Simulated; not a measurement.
System: sum formula SiOCl3 (charge 0, doublet). It need not be the lowest isomer of its formula. 
Geometry from a B3LYP-D3(BJ)/def2-TZVP optimisation:
```xyz
5

Si     0.2165    -0.0547     0.1416
Cl     0.5229     1.6018    -0.9990
Cl    -0.1825    -1.6878    -0.9945
Cl    -1.3064     0.2075     1.4565
O      1.6739    -0.1626     0.8933
```
Charge 0, spin multiplicity 2.


Quantity: enthalpy of formation at 298 K (from the atomisation energy, B3LYP-D3(BJ)/def2-TZVP harmonic zero-point and thermal terms from the program, and the atoms' enthalpies of formation in the G2/97 table, which holds older values for B and Si; no spin-orbit terms, and no core term in the frozen-core levels), in kcal/mol. Valence correlation only, unless marked. Open shells are spin-unrestricted. No spin-orbit coupling. No relativistic terms. The coupled-cluster limit lacks core correlation, which all-electron functionals hold. CBS marks a two-point X^-3 extrapolation of the correlation energy; Hartree-Fock from the larger set (for Q and 5 zeta extrapolated as (X+1)exp(-9√X)).

| level | program | enthalpy of formation at 298 K (kcal/mol) |
|---|---|---|
| HF/cc-pV(Q+d)Z | unnamed code | -20.0 |

**Question.** Estimate the value at CCSD(T)/CBS(cc-pV(Q+d)Z,cc-pV(5+d)Z) as computed with an electronic-structure code.

**Answer.** -133.3 kcal/mol, so HF/cc-pV(Q+d)Z differs from it by 113.3 kcal/mol.
